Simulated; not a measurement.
The gradient vanishes at this geometry of CHN (charge +1), reached from a start meant as [hydrogen cyanide]+.

```xyz
3

C      1.0850     0.0163     0.0000
N     -0.0389    -0.0006     0.0000
H     -1.0460    -0.0157     0.0000
```
Charge +1, spin multiplicity 2.

Task: Minimum or saddle, according to Hartree-Fock/def2-TZVP, unrestricted?

Result: Minimum. Vibrational wavenumbers (cm⁻¹): 705, 705, 2200, 3723. The intended structure (bonds C1–N2, C1–H3) lies 18.9 kcal/mol higher at this level. <S²> is 1.00 against 0.75 for a pure state.
